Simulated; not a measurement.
**Which is lower?**

Two relaxed structures of CH$_{2}$NS$_{2}$ (charge -1), closed shell (PBE0-D4/def2-TZVPD; forces vanish, vibrations not checked).

A:

```
atom    x (Å)    y (Å)    z (Å)
  N1  -0.6380   0.4140   0.1896
  C2   0.5347  -0.2091  -0.1360
  S3   1.4611  -0.7878   1.1622
  S4   0.9017  -0.2974  -1.7901
  H5  -0.9695   0.2997   1.1329
  H6  -1.2900   0.5806  -0.5586
```

B:

```
6
angstrom
N -1.0662 0.1673 0.0574
C 0.1774 0.0641 -0.2441
S 1.2185 0.0160 1.2415
S 0.9630 -0.0306 -1.7655
H 2.3810 -0.0889 0.5839
H -1.5891 0.1885 -0.8168
```

Computed with an electronic-structure code (basis: def2-TZVPPD); correlated methods freeze the cores. B3LYP uses VWN-RPA correlation.

**Question.** Which structure is lower at CCSD(T), and by how much? (An estimate is asked for; the value comes from the calculation.)

**Answer.** By the calculation: A, by 10.48 kcal/mol (electronic energy, against the other). By their contacts, A is CH₂NS₂ ([NH2][C]([S])[S]), total charge -1 and B is CH₂NS₂ ([NH][C]([S])[SH]), total charge -1.

All methods give the same order:

```csv
method,E(B) − E(A) (kcal/mol)
PBE-D4,11.59
r2SCAN-D4,12.07
PBE0-D4,12.49
B3LYP-D4,11.80
wB97M-V,11.76
HF,13.23
MP2,11.30
CCSD,10.69
CCSD(T),10.48
```

No T1 diagnostic of these runs exceeds 0.019.

Labels in which every atom is bracketed show which atoms are joined, not bond orders.

For scale, one of the runs: CCSD(T)/def2-TZVPPD, 210 basis functions, launched by `dft run in.yaml --threads 2 --pin off --events-out ev --progress --plain --max-ram 4352MiB`. The run took 89 s on 2 CPU threads of an Arm Neoverse V2 (shared host), with 2.8 GiB of host memory at its peak.
